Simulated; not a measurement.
The input, for the program:

```yaml
crystal:
  periodic: [false, false, false]
  atoms:
    - {symbol: Si, position_ang: [-0.096354, -0.017238, 0.488497]}
    - {symbol: B, position_ang: [0.077120, -0.017239, -1.457647]}
    - {symbol: H, position_ang: [0.698421, -1.224076, 0.893915]}
    - {symbol: H, position_ang: [1.159227, 1.889317, 1.128970]}
basis:
  gaussian: {orbitals: cc-pVDZ}
magnetization: {spin_polarized: false, initial_magnetization: 1}
correlation: {method: sc_nevpt2, electrons: outside_noble_gas, active_space: {window: {electrons: 3, orbitals: 3}}}
```

```sh
$ dft run in.yaml --threads 1 --pin off --events-out ev --progress --plain --max-ram 2393MiB
```

Output:

```
402 factors; integrals over basis functions are off by at most 1.1e-3 eV
mean field evaluation 1: about -8556.9313 eV, gradient 9.8e0 eV
mean field evaluation 2: about -8556.9570 eV, gradient 9.9e0 eV
mean field evaluation 4: about -8557.9731 eV, gradient 1.9e0 eV
mean field evaluation 8: about -8558.0761 eV, gradient 7.4e-1 eV
mean field evaluation 16: about -8558.1315 eV, gradient 1.1e-2 eV
mean field evaluation 32: about -8555.9488 eV, gradient 4.7e0 eV
mean field evaluation 64: about -8556.6001 eV, gradient 2.5e0 eV
mean field -8558.13147239 eV, -314.5055307004 hartree, gradient 3.0e-6 eV, S^2 0.750000; 7 other end points of the search recorded, 0 dependent functions left out
reference -8558.13147239 eV, -314.5055307004 hartree; 11, 10 occupied and 31, 32 virtual orbitals, 402 factors
state -8559.20056067 eV, -314.5448189700 hartree
state -8559.20056067 eV, -314.5448189700 hartree; corrected -8562.98273869 eV, -314.6838114488 hartree
Total energy: -8562.98273869 eV, -314.6838114488 hartree
```

Ran on 1 thread of Arm Neoverse V1, shared host: 0.9 s wall, 0.16 GiB peak host memory.
